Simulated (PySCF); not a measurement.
# MP2/pcseg-2 run of C3H3N (Z-propargylimine)

What is the vertical ionisation energy of C3H3N (Z-propargylimine) at MP2/pcseg-2? Input form: a Python script.

The calculation is run with PySCF 2.14.0.

### 1 The system as given

C3H3N: 7 atoms, total charge 0, spin state singlet. As SMILES, `[H]/N=C\C#C`. The shape is that of a GFN2-xTB optimisation.

Bond lengths: N2–C3 1.259 Å, C3–C4 1.422 Å, C4–C5 1.202 Å, H1–N2 1.020 Å, C3–H6 1.087 Å, C5–H7 1.050 Å. Angles: N2–C3–C4 126.8°, C3–C4–C5 175.8°, N2–C3–H6 117.4°, C4–C3–H6 115.8°, H1–N2–C3 115.0°, C4–C5–H7 178.0°.

### 2 A single-point energy at MP2/pcseg-2

Input file run.py:

```python
# Z-propargylimine
from pyscf import gto, scf, mp

mol = gto.Mole()
mol.atom = [
    ('H', (0.044290, -1.954900, 0.282230)),
    ('N', (0.557780, -1.395890, 0.963270)),
    ('C', (0.516640, -0.152270, 0.769110)),
    ('C', (-0.160120, 0.524450, -0.282190)),
    ('C', (-0.749600, 1.017120, -1.206490)),
    ('H', (1.052150, 0.481380, 1.472140)),
    ('H', (-1.261140, 1.480120, -1.998070)),
]
mol.max_memory = 1860
mol.verbose = 3
mol.basis = 'pcseg-2'
mol.build()

myscf = scf.RHF(mol)
myscf.conv_tol = 1e-10
myscf.kernel()
if not myscf.converged:
    myscf = myscf.newton().run(myscf.mo_coeff, myscf.mo_occ)

pt = mp.MP2(myscf, frozen=4).run()
e_final = pt.e_tot
print('E = %.10f Eh' % e_final)
```

Started as:

```sh
$ OMP_NUM_THREADS=1 python run.py
```

What it wrote:

```text
converged SCF energy = -169.761777659733
E(RMP2) = -170.41107648048  E_corr = -0.649298820747445
E(SCS-RMP2) = -170.403205894574  E_corr = -0.641428234840775
E = -170.4110764805 Eh
```

It took 19 s on 1 thread of Arm Neoverse N1, shared host; peak memory 0.93 GiB.

### 3 The doublet cation

Input file calc.py:

```python
from pyscf import gto, scf, mp

mol = gto.Mole()
mol.atom = [
    ('H', (0.044290, -1.954900, 0.282230)),
    ('N', (0.557780, -1.395890, 0.963270)),
    ('C', (0.516640, -0.152270, 0.769110)),
    ('C', (-0.160120, 0.524450, -0.282190)),
    ('C', (-0.749600, 1.017120, -1.206490)),
    ('H', (1.052150, 0.481380, 1.472140)),
    ('H', (-1.261140, 1.480120, -1.998070)),
]
mol.basis = 'pcseg-2'
mol.verbose = 3
mol.charge = 1
mol.spin = 1
mol.max_memory = 1860
mol.build()

calc0 = scf.UHF(mol)
calc0.conv_tol = 1e-10
calc0.kernel()
if not calc0.converged:
    calc0 = calc0.newton().run(calc0.mo_coeff, calc0.mo_occ)

pt = mp.MP2(calc0, frozen=4).run()
etot = pt.e_tot
print('E = %.10f Eh' % etot)
```

Started as:

```sh
$ OMP_NUM_THREADS=1 python calc.py
```

What it wrote:

```text
SCF not converged.
SCF energy = -169.384368418981 after 50 cycles  <S^2> = 0.8616031  2S+1 = 2.1086518
converged SCF energy = -169.387348841058  <S^2> = 1.0272429  2S+1 = 2.2603035
E(UMP2) = -169.99350962727  E_corr = -0.606160786211925
E(SCS-UMP2) = -169.982351648018  E_corr = -0.595002806960043
E = -169.9935096273 Eh
```

Run time: 3.1 min. Hardware: 1 thread of Arm Neoverse N1, shared host; peak memory 1.4 GiB.

### 4 What came out

At MP2/pcseg-2, 4 core orbitals frozen:

| quantity | value |
| --- | --- |
| singlet C3H3N: total energy | -170.41108 Eh |
| singlet C3H3N: dipole moment (Hartree–Fock density) | 2.35 D |
| singlet C3H3N: HOMO energy (Hartree–Fock orbitals) | -10.76 eV |
| singlet C3H3N: LUMO energy (Hartree–Fock orbitals) | 2.28 eV |
| singlet C3H3N: HOMO–LUMO gap (Hartree–Fock orbitals) | 13.04 eV |
| singlet C3H3N: correlation energy (4 core orbitals frozen) | -649.3 mEh |
| doublet cation: total energy | -169.99351 Eh |
| doublet cation: HOMO energy (Hartree–Fock orbitals) (highest over α and β) | -15.74 eV |
| doublet cation: LUMO energy (Hartree–Fock orbitals) (lowest over α and β) | -9.00 eV |
| doublet cation: correlation energy (4 core orbitals frozen) | -606.2 mEh |
| doublet cation: ⟨S²⟩ of the reference determinant | 1.027 |
| vertical ionisation energy (to the doublet cation) | 11.363 eV |

In words: Removing an electron at fixed nuclei costs 11.36 eV (1096 kJ/mol). Mulliken charges (singlet C3H3N) of the mean-field density run from -0.35 on N2 to +0.21 on C3. ⟨S²⟩ (doublet cation) is 1.03 where a pure doublet has 0.75: the reference is spin-contaminated.
